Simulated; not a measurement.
For α-phase S, PBE-D3(BJ) (plane waves, PAW) gives:

| Item | Result |
|---|---|
| volume per atom | 24.96 Å³/atom |
| cohesive energy | 3.25 eV/atom |

Problem. What does r²SCAN+rVV10 (plane waves, PAW) give for the same quantities?

Solution. 
- equilibrium volume per atom: 25.08 Å³/atom (increases by 0.5 %)
- cohesive energy: 3.08 eV/atom (falls by 0.17 eV/atom)

Changes are worked out from the printed values.

Unless a cell is named, each level is at its own relaxed cell.

Caveats: the relaxation could not lower the start's symmetry, so the cell can be a saddle point above a distorted one (PBE-D3(BJ), r²SCAN+rVV10). The program's density-functional and Hartree–Fock values are scalar-relativistic unless marked +SOC, with PAW data made under PBE.
